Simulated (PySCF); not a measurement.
A species of formula C5H4S has this rotational fingerprint, computed with PBE0/pcSseg-1 in PySCF (dipole) on a GFN2-xTB geometry, gas phase:

```
Rotational constants : A = 8555, B = 2251, C = 1782 MHz
Dipole components    : |μa| = 2.34 D, |μb| = 0.00 D, |μc| = 0.00 D
Inertial defect      : 0.00 u·Å²
κ                    : -0.86
```

**Question.** Which candidate fits, each taken in the one conformer that was computed?
A. `[CH:1]#[C:2]/[CH:3]=[CH:4]/[CH:5]=[S:6]` with C3–C4–C5–S6 180°
B. cyclopentadienethione (`C1C=CC(C=1)=S`)

**Answer.** B. It is S=C1C=CC=C1, an asymmetric top, point group C2v. The candidates at the same level (rigid rotor, commonest isotopes):

```csv
SMILES,A (MHz),B (MHz),C (MHz),μa (D),μb (D),μc (D),Δ (u·Å²),point group,rotor
S=C1C=CC=C1,8555,2251,1782,2.34,0.00,0.00,0.00,C2v,asymmetric top
C#C/C=C/C=S,23495,1001,959.8,3.06,0.84,0.00,0.00,Cs,near-prolate asymmetric top
```

`C#C/C=C/C=S` has A 175 % too high. In the right answer the symmetry axis of this C2v structure is a, so μb and μc vanish by symmetry. No structure here is proved a minimum.

Timing: of two timed runs behind this (PBE0/pcSseg-1 NMR shielding; inputs of 10 atoms), the shorter took 5.4 s of wall time and the longer 23 s, on one thread (processor not recorded).
